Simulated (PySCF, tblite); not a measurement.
Isomers of C6H5 (doublet state). Calculated harmonic vibrations of the isolated species, GFN2-xTB (tblite), most abundant isotopes, no scaling. The method is semi-empirical: single wavenumbers can be off by several per cent or more. One conformer each. Open shells enter through the occupations alone, without spin polarisation, and single modes of such species can be off by tens of per cent.

Electronic energies: B3LYP/pcH-1 single points on the GFN2-xTB geometries (PySCF, gas phase).

```
           SMILES  electronic energy, lowest = 0 (kJ/mol)
[H]/[C]=C\C=C/C#C                                   121.2
   [CH]=C1C=CC=C1                                     0.0
    C=C1[C]=CC=C1                                    21.6
    C#C/C=C\[C]=C                                    46.1
```

Task: How do GFN2-xTB zero-point energies change the relative energies?

Result: 
```json
{"SMILES": "[CH]=C1C=CC=C1", "ZPE (kJ/mol)": "215.0", "of it from modes above 1550 cm⁻¹": "114.0", "electronic (kJ/mol)": "0.0", "with ZPE, lowest = 0 (kJ/mol)": "0.0", "lowest mode (cm⁻¹)": "182", "rings": "1"}
{"SMILES": "C=C1[C]=CC=C1", "ZPE (kJ/mol)": "217.0", "of it from modes above 1550 cm⁻¹": "113.2", "electronic (kJ/mol)": "21.6", "with ZPE, lowest = 0 (kJ/mol)": "23.6", "lowest mode (cm⁻¹)": "166", "rings": "1"}
{"SMILES": "C#C/C=C\\[C]=C", "ZPE (kJ/mol)": "204.1", "of it from modes above 1550 cm⁻¹": "117.7", "electronic (kJ/mol)": "46.1", "with ZPE, lowest = 0 (kJ/mol)": "35.2", "lowest mode (cm⁻¹)": "89", "rings": "0"}
{"SMILES": "[H]/[C]=C\\C=C/C#C", "ZPE (kJ/mol)": "205.2", "of it from modes above 1550 cm⁻¹": "126.7", "electronic (kJ/mol)": "121.2", "with ZPE, lowest = 0 (kJ/mol)": "111.5", "lowest mode (cm⁻¹)": "116", "rings": "0"}
```

The zero-point energies span 12.9 kJ/mol, from `C#C/C=C\[C]=C` to `C=C1[C]=CC=C1`. The order is unchanged.

Task: And how do the electronic energies of GFN2-xTB itself compare?

Result: `[CH]=C1C=CC=C1` 0.0; `C=C1[C]=CC=C1` 25.6; `C#C/C=C\[C]=C` 54.9; `[H]/[C]=C\C=C/C#C` 152.9 kJ/mol, lowest = 0. Against the energies above, taken from the same isomer `[CH]=C1C=CC=C1`, the largest difference is 31.7 kJ/mol.

Task: What do entropy and thermal enthalpy add at 298.15 K and 1 bar (rigid rotor, harmonic oscillator, one conformer each)?

Result: 
| SMILES | point group | symmetry number | S (J/(mol K)) | H − H(0) (kJ/mol) | ZPE + H − H(0) − TS (kJ/mol) |
| --- | --- | --- | --- | --- | --- |
| [CH]=C1C=CC=C1 | Cs | 1 | 307.1 | 16.14 | 139.6 |
| C=C1[C]=CC=C1 | Cs | 1 | 307.6 | 16.12 | 141.4 |
| C#C/C=C\[C]=C | Cs | 1 | 343.6 | 20.85 | 122.5 |
| [H]/[C]=C\C=C/C#C | Cs | 1 | 340.2 | 20.42 | 124.2 |

S holds R ln(2S + 1) for the spin.

Wall times with 11 atoms in the input: PySCF (4 runs), 22 to 31 s each. They ran on one thread of Arm Neoverse V1 or Arm Neoverse V2. The times give a sense of scale. The hosts were shared with other jobs, which can slow a run.
